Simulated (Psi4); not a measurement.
**BPH6 (SMILES [BH3-][PH3+]) at PBE/def2-SVPD**

Aim: the energy change on altering one bond length of BPH6 at PBE/def2-SVPD, from 2 runs. 

The results are computed with Psi4 1.11.

1 further run of the same task is left out (it didn't finish).

## (1) Starting point

BPH6 has 8 atoms, charge 0, and is taken as a singlet. As SMILES, `[BH3-][PH3+]`. The shape is that of a PBE0-D4/def2-TZVP optimisation.

Bond lengths: B1–P2 1.910 Å, B1–H3 1.209 Å, B1–H4 1.209 Å, B1–H5 1.209 Å, P2–H6 1.408 Å, P2–H7 1.409 Å, P2–H8 1.408 Å. Some angles: B1–P2–H6 118.0°, B1–P2–H7 118.1°, B1–P2–H8 118.0°, P2–B1–H3 103.8°, P2–B1–H4 103.8°, P2–B1–H5 103.8°, H6–P2–H7 99.7°, H6–P2–H8 99.7°, H7–P2–H8 99.7°, H3–B1–H4 114.5°.

## (2) A single-point energy at PBE/def2-SVPD

Contents of job.dat:

```
memory 1600 mb

molecule geom {
  B     -1.05087670     0.42934578    -1.72720968
  P      0.81995217    -0.34317426     1.26177013
  H     -3.20006222     0.64836503    -0.98284656
  H     -0.69504127    -1.37987802    -3.07647413
  H     -0.10487980     2.37009451    -2.47535225
  H      0.79141730     1.42806603     3.24806126
  H      3.44515970    -0.71866285     1.03386916
  H      0.16856357    -2.54205958     2.61273534
  units au
  symmetry c1
}

set basis def2-SVPD
set puream true
set e_convergence 1e-09
set d_convergence 1e-08
set scf_type pk
set dft_radial_points 99
set dft_spherical_points 590

E, wfn = energy('pbe', return_wfn=True)
oeprop(wfn, 'DIPOLE', 'MULLIKEN_CHARGES', 'LOWDIN_CHARGES', title='PBE')
print_variables()
```

The run is started by

```console
$ psi4 job.dat job.out -n 1
```

job.out:

```text
Psi4 1.11 release

   => Loading Basis Set <=

    Name: DEF2-SVPD
    Role: ORBITAL
    Keyword: BASIS

         ---------------------------------------------------------
                                   SCF
                              RKS Reference
                        1 Threads,   1525 MiB Core
         ---------------------------------------------------------

  ==> Geometry <==

    Molecular point group: c1
    Full point group: C1

    Geometry (in Bohr), charge = 0, multiplicity = 1:

       Center              X                  Y                   Z               Mass
    ------------   -----------------  -----------------  -----------------  -----------------
         B           -1.347272771708     0.556312058365    -2.152551991584    11.009305360000
         P            0.523556098292    -0.216207981635     0.836427818416    30.973761998420
         H           -3.496458291708     0.775331308365    -1.408188871584     1.007825032230
         H           -0.991437341708    -1.252911741635    -3.501816441584     1.007825032230
         H           -0.401275871708     2.497060788365    -2.900694561584     1.007825032230
         H            0.495021228292     1.555032308365     2.822718948416     1.007825032230
         H            3.148763628292    -0.591696571635     0.608526848416     1.007825032230
         H           -0.127832501708    -2.415093301635     2.187393028416     1.007825032230

  Running in c1 symmetry.

  Rotational constants: A =      1.90682  B =      0.36014  C =      0.36014 [cm^-1]
  Rotational constants: A =  57165.03460  B =  10796.71002  C =  10796.69711 [MHz]
  Nuclear repulsion =   59.544517167020494

  Charge       = 0
  Multiplicity = 1
  Electrons    = 26
  Nalpha       = 13
  Nbeta        = 13

  ==> Algorithm <==

  SCF Algorithm Type is PK.
  DIIS enabled.
  MOM disabled.
  Fractional occupation disabled.
  Guess Type is SAD.
  Energy threshold   = 1.00e-09
  Density threshold  = 1.00e-08
  Integral threshold = 1.00e-12

  ==> Primary Basis <==

  Basis Set: DEF2-SVPD
    Blend: DEF2-SVPD
    Number of shells: 42
    Number of basis functions: 92
    Number of Cartesian functions: 96
    Spherical Harmonics?: true
    Max angular momentum: 2

  ==> DFT Potential <==

   => LibXC <=

    Version 7.1.2

   => Composite Functional: PBE <=

    PBE GGA Exchange-Correlation Functional

    Deriv               =              1
    GGA                 =           TRUE
    Meta                =          FALSE

    Exchange Hybrid     =          FALSE
    MP2 Hybrid          =          FALSE

   => Exchange Functionals <=

    1.0000     XC_GGA_X_PBE

   => Correlation Functionals <=

    1.0000     XC_GGA_C_PBE

   => LibXC Density Thresholds  <==

    XC_GGA_C_PBE:  1.00E-12
    XC_GGA_X_PBE:  1.00E-15

   => Molecular Quadrature <=

    Radial Scheme          =       TREUTLER
    Pruning Scheme         =           NONE
    Nuclear Scheme         =       TREUTLER

    Blocking Scheme        =         OCTREE
    BS radius alpha        =              1
    Pruning alpha          =              1
    Radial Points          =             99
    Spherical Points       =            590
    Total Points           =         447215
    Total Blocks           =           3219
    Max Points             =            256
    Max Functions          =             92
    Weights Tolerance      =       1.00E-15

  ==> Integral Setup <==

  Using in-core PK algorithm.
   Calculation information:
      Number of atoms:                   8
      Number of AO shells:              42
      Number of primitives:             70
      Number of atomic orbitals:        96
      Number of basis functions:        92

      Integral cutoff                 1.00e-12
      Number of threads:                 1

  Performing in-core PK
  Using 18305562 doubles for integral storage.
  We computed 406922 shell quartets total.
  Whereas there are 408156 unique shell quartets.

  ==> DiskJK: Disk-Based J/K Matrices <==

    J tasked:                  Yes
    K tasked:                   No
    wK tasked:                  No
    Memory [MiB]:              546
    Schwarz Cutoff:          1E-12

  Cached 50.0% of DFT collocation blocks in 0.547 [GiB].

  Minimum eigenvalue in the overlap matrix is 3.2457251021E-04.
  Reciprocal condition number of the overlap matrix is 3.8860809639E-05.
    Using symmetric orthogonalization.

  ==> Pre-Iterations <==

  SCF Guess: Superposition of Atomic Densities via on-the-fly atomic UHF (no occupation information).

   -------------------------
    Irrep   Nso     Nmo
   -------------------------
     A         92      92
   -------------------------
    Total      92      92
   -------------------------

  ==> Iterations <==

                        Total Energy        Delta E     RMS |[F,P]|

   @RKS iter SAD:  -369.12175985306351   -3.69122e+02   0.00000e+00
   @RKS iter   1:  -369.16960537988024   -4.78455e-02   6.43827e-03 ADIIS/DIIS
   @RKS iter   2:  -368.80520231401988    3.64403e-01   9.04247e-03 ADIIS/DIIS
   @RKS iter   3:  -369.43099555195079   -6.25793e-01   8.76357e-04 ADIIS/DIIS
   @RKS iter   4:  -369.43610650210451   -5.11095e-03   4.12155e-04 ADIIS/DIIS
   @RKS iter   5:  -369.43726231664101   -1.15581e-03   1.30980e-04 ADIIS/DIIS
   @RKS iter   6:  -369.43736026880526   -9.79522e-05   8.65345e-06 DIIS
   @RKS iter   7:  -369.43736075057723   -4.81772e-07   1.60918e-06 DIIS
   @RKS iter   8:  -369.43736076778225   -1.72050e-08   3.68991e-07 DIIS
   @RKS iter   9:  -369.43736076872443   -9.42180e-10   3.73837e-08 DIIS
   @RKS iter  10:  -369.43736076873290   -8.46967e-12   1.93048e-09 DIIS
  Energy and wave function converged.

  ==> Post-Iterations <==

   Electrons on quadrature grid:
      Ntotal   =   26.0000000087 ; deviation = 8.702e-09

    Orbital Energies [Eh]
    ---------------------

    Doubly Occupied:

       1A    -76.360101     2A     -6.454012     3A     -6.368782
       4A     -4.590655     5A     -4.590655     6A     -4.586731
       7A     -0.643249     8A     -0.450872     9A     -0.397995
      10A     -0.397976    11A     -0.285605    12A     -0.266869
      13A     -0.266862

    Virtual:

      14A     -0.022466    15A     -0.015145    16A     -0.015142
      17A      0.006044    18A      0.055913    19A      0.055923
      20A      0.063393    21A      0.099588    22A      0.099598
      23A      0.105559    24A      0.132338    25A      0.132340
      26A      0.145055    27A      0.145063    28A      0.162284
      29A      0.218232    30A      0.244378    31A      0.244388
      32A      0.253372    33A      0.253963    34A      0.267128
      35A      0.267147    36A      0.291029    37A      0.301806
      38A      0.301818    39A      0.315739    40A      0.327841
      41A      0.327860    42A      0.349541    43A      0.379437
      44A      0.379450    45A      0.404583    46A      0.444476
      47A      0.466711    48A      0.466753    49A      0.470902
      50A      0.481468    51A      0.481506    52A      0.607018
      53A      0.607030    54A      0.611968    55A      0.652227
      56A      0.652276    57A      0.657326    58A      0.744203
      59A      0.744231    60A      0.752306    61A      0.825567
      62A      0.863411    63A      0.863416    64A      0.960878
      65A      0.960932    66A      1.000165    67A      1.039676
      68A      1.039763    69A      1.116408    70A      1.202405
      71A      1.202441    72A      1.461418    73A      1.493359
      74A      1.493380    75A      1.570486    76A      1.570521
      77A      1.588902    78A      1.591744    79A      1.710656
      80A      1.710686    81A      1.768095    82A      1.888837
      83A      1.902457    84A      1.902622    85A      2.100118
      86A      2.152380    87A      2.152434    88A      2.238314
      89A      2.238338    90A      2.518368    91A      2.585872
      92A      2.585929

    Final Occupation by Irrep:
              A
    DOCC [    13 ]
    NA   [    13 ]
    NB   [    13 ]

  @RKS Final Energy:  -369.43736076873290

   => Energetics <=

    Nuclear Repulsion Energy =             59.5445171670204942
    One-Electron Energy =                -625.8791587534215068
    Two-Electron Energy =                 226.1565305762957507
    DFT Exchange-Correlation Energy =     -29.2592497586275329
    Empirical Dispersion Energy =           0.0000000000000000
    VV10 Nonlocal Energy =                  0.0000000000000000
    Total Energy =                       -369.4373607687329013

Computation Completed

Properties will be evaluated at   0.000000,   0.000000,   0.000000 [a0]

Properties computed using the SCF density matrix

 Multipole Moments:

 ------------------------------------------------------------------------------------
     Multipole            Electronic (a.u.)      Nuclear  (a.u.)        Total (a.u.)
 ------------------------------------------------------------------------------------

 L = 1.  Multiply by 2.5417464519 to convert [e a0] to [Debye]
 Dipole X            :          1.0529662           -0.2562415            0.7967247
 Dipole Y            :         -0.4351536            0.1061634           -0.3289903
 Dipole Z            :          1.6813626           -0.4084037            1.2729589
 Magnitude           :                                                    1.5373448

 ------------------------------------------------------------------------------------

	total time  =         24 seconds =       0.40 minutes

Properties will be evaluated at   0.000000,   0.000000,   0.000000 [a0]

Properties computed using the PBE density matrix

 Multipole Moments:

 ------------------------------------------------------------------------------------
     Multipole            Electronic (a.u.)      Nuclear  (a.u.)        Total (a.u.)
 ------------------------------------------------------------------------------------

 L = 1.  Multiply by 2.5417464519 to convert [e a0] to [Debye]
 Dipole X            :          1.0529662           -0.2562415            0.7967247
 Dipole Y            :         -0.4351536            0.1061634           -0.3289903
 Dipole Z            :          1.6813626           -0.4084037            1.2729589
 Magnitude           :                                                    1.5373448

 ------------------------------------------------------------------------------------
  Mulliken Charges: (a.u.)
   Center  Symbol    Alpha    Beta     Spin     Total
       1     B     3.20678  3.20678  0.00000 -1.41357
       2     P     7.78540  7.78540  0.00000 -0.57080
       3     H     0.31928  0.31928  0.00000  0.36143
       4     H     0.31923  0.31923  0.00000  0.36154
       5     H     0.31929  0.31929  0.00000  0.36143
       6     H     0.35002  0.35002  0.00000  0.29997
       7     H     0.35000  0.35000  0.00000  0.30001
       8     H     0.35000  0.35000  0.00000  0.29999

   Total alpha = 13.00000, Total beta = 13.00000, Total charge = -0.00000

  Lowdin Charges: (a.u.)
   Center  Symbol    Alpha    Beta     Spin     Total
       1     B     2.66831  2.66831  0.00000 -0.33663
       2     P     7.08289  7.08289  0.00000  0.83422
       3     H     0.53908  0.53908  0.00000 -0.07816
       4     H     0.53909  0.53909  0.00000 -0.07819
       5     H     0.53908  0.53908  0.00000 -0.07816
       6     H     0.54386  0.54386  0.00000 -0.08772
       7     H     0.54384  0.54384  0.00000 -0.08768
       8     H     0.54384  0.54384  0.00000 -0.08768

  Total alpha = 13.00000, Total beta = 13.00000, Total charge =  0.00000

  Variable Map:
  ----------------------------------------------------------------------------
  "CURRENT ENERGY"              =>    -369.437360768733
  "CURRENT REFERENCE ENERGY"    =>    -369.437360768733
  "DD SOLVATION ENERGY"         =>       0.000000000000
  "DFT FUNCTIONAL TOTAL ENERGY" =>    -369.437360768733
  "DFT TOTAL ENERGY"            =>    -369.437360768733
  "DFT VV10 ENERGY"             =>       0.000000000000
  "DFT XC ENERGY"               =>     -29.259249758628
  "GRID ELECTRONS ALPHA"        =>      13.000000004351
  "GRID ELECTRONS BETA"         =>      13.000000004351
  "GRID ELECTRONS TOTAL"        =>      26.000000008702
  "NUCLEAR REPULSION ENERGY"    =>      59.544517167020
  "ONE-ELECTRON ENERGY"         =>    -625.879158753422
  "PCM POLARIZATION ENERGY"     =>       0.000000000000
  "PE ENERGY"                   =>       0.000000000000
  "SCF ITERATION ENERGY"        =>    -369.437360768733
  "SCF ITERATIONS"              =>      10.000000000000
  "SCF TOTAL ENERGY"            =>    -369.437360768733
  "TWO-ELECTRON ENERGY"         =>     226.156530576296
  "XC GRID RADIAL POINTS"       =>      99.000000000000
  "XC GRID SPHERICAL POINTS"    =>     590.000000000000
  "XC GRID TOTAL POINTS"        =>  447215.000000000000

  Array Variable Map:
  ----------------------------------------------------------------------------
  "CURRENT DIPOLE"              =>       0.796724661896 ... 1.272958859409 1 by 3
  "PBE DIPOLE"                  =>       0.796724661896 ... 1.272958859409 1 by 3
  "SCF DIPOLE"                  =>       0.796724661896 ... 1.272958859409 1 by 3
  "SCF TOTAL ENERGIES"          =>    -369.121759853064 ... -369.437360768733 1 by 11

    Psi4 run time: 0:00:23.46
```

Wall time 25 s (1 thread of Intel Xeon Platinum 8259CL at 2.50GHz (Skylake/Cascade Lake), shared host); peak memory 0.93 GiB.

[end of part 1 of 2]
